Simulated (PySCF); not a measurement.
## Static response to an electric field

Spirohexane, C₆H₁₀.
Cartesian coordinates in Å at the PBE0-D3(BJ)/def2-SVP level; atoms count from 1:
```
atom  x, y, z in Å
C1     1.7743   -0.2878   -0.0219
C2     0.6808   -0.4127    1.0622
C3    -0.3183    0.1110    0.0345
C4     0.8220    0.5980   -0.8555
C5    -1.5269   -0.6286   -0.4430
C6    -1.6706    0.7016    0.2462
H7     1.9707   -1.2511   -0.5153
H8     2.7371    0.1502    0.2797
H9     0.8314    0.2948    1.8935
H10    0.4932   -1.4138    1.4808
H11    1.0236    1.6730   -0.7205
H12    0.7446    0.3864   -1.9333
H13   -1.7101   -0.6730   -1.5211
H14   -1.8280   -1.5275    0.1037
H15   -1.9516    1.5685   -0.3596
H16   -2.0710    0.7150    1.2644
```

Level: B3LYP/def2-SVPD (PySCF), static field, nuclei fixed, core orbitals frozen in the response. The polarisability tensor in these axes (au):

```
x   76.62 -0.77  0.40
y   -0.77 64.17 -0.84
z    0.40 -0.84 65.23
```

Problem. Give the principal values, the mean and the anisotropy Δα = √{½[(α1 − α2)² + (α2 − α3)² + (α1 − α3)²]}.

Solution. Principal values 63.69, 65.65 and 76.69 au; mean 68.68 au = 10.18 Å³ = 11.32 × 10⁻⁴⁰ C²·m²/J; Δα = 12.14 au (18 % of the mean).

Problem. What is the dipole moment?

Solution. 0.13 D at this geometry.

Problem. Orientational against electronic polarisability at 298 K (dilute gas, rigid molecules)?

Solution. In Gaussian units μ²/3kT = 0.14 Å³ against 10.18 Å³, a ratio of 0.01; the Debye molar polarisation (4π/3)N_A(α + μ²/3kT) is 26.0 cm³/mol, leaving out the vibrational part.

Problem. Estimate the molar refractivity from the static electronic polarisability.

Solution. Lorentz–Lorenz: R = (4π/3)N_A α = 2.5225 cm³/(mol·Å³) × 10.18 Å³ = 25.7 cm³/mol, in the limit of long wavelengths.

Problem. Refractivity n − 1 of an ideal gas of it at 273.15 K and 1 atm, from the electronic α?

Solution. N = p/kT = 2.6868 × 10¹⁹ cm⁻³, so n − 1 = 2π × N × 10.18 × 10⁻²⁴ cm³ = 1718 × 10⁻⁶ at long wavelengths, for an ideal gas.

Problem. Find the Langevin capture rate constant for O2+ (31.990 u) meeting this molecule (82.078 u), k = 2.342 × 10⁻⁹ cm³/s × √(α in Å³ / reduced mass in u).

Solution. The reduced mass is 23.02 u, so k = 1.56 × 10⁻⁹ cm³/s.

Problem. What are the principal values of the traceless quadrupole moment, Θ = ½Σq(3rr − r²1), about the centre of nuclear charge?

Solution. -1.82, 0.69, 1.13 D·Å. The values depend on the origin, since the dipole doesn't vanish. The electronic extent ⟨r²⟩ about the same centre is 565 bohr², a root-mean-square distance of 1.85 Å for the 46 electrons.

Isolated species at its PBE0-D3(BJ)/def2-SVP geometry, gas phase.

The TDDFT B3LYP/def2-SVPD run behind this (16 atoms in its input) needed 2 min (wall time) on one thread of Arm Neoverse V1, with a peak memory of 0.9 GiB. The host was shared, so the time is rough.
